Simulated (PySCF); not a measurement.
CHO (SMILES [CH-]=O), charge -1, singlet, at the geometry of the source list (in this run its highest filled SCF level lies above zero, so its values depend strongly on the basis, on diffuse functions most of all), with bond 1-2 at 1.6 times its length. Base run: SVWN5/6-311G** (PySCF).

Geometry (Å):
```xyz
3

O      0.0000     0.3115     1.7413
C      0.0000     0.3115    -0.2109
H      0.0000    -0.6229    -0.7984
```
Charge -1, spin multiplicity 1.
All else is at PySCF's defaults.
Base energy -112.79222 Eh.

Variants of this job, named by their change:

| change | ΔE vs base (µEh) | SCF cycles | outcome |
|---|---|---|---|
| base | 0.0 | 17 | converged |
| level_shift = 1.0 (with mf.max_cycle = 100) | - | 100 | not converged |
| level_shift = 0.3 (with mf.max_cycle = 100) | - | 41 | not converged |
| conv_tol = 1e-4 | 2.6 | 14 | converged |
| init_guess = atom | 0.0 | 15 | converged |
| conv_tol = 1e-7 | 0.3 | 15 | converged |
| diis = off; damp = 0.6 (with mf.diis_start_cycle = 200; with mf.max_cycle = 150) | - | 150 | not converged |
| conv_tol_grad = 1e-3 | 0.0 | 17 | converged |
| diis = off; damp = 0.3 (with mf.diis_start_cycle = 200; with mf.max_cycle = 150) | - | 150 | not converged |
| damp = 0.5; diis_start_cycle = 5 | 0.0 | 22 | converged |
| level_shift = 0.5 (with mf.max_cycle = 100) | - | 75 | not converged |
| DIIS = ADIIS | 0.0 | 28 | converged |
| DIIS = EDIIS | - | 50 | not converged |
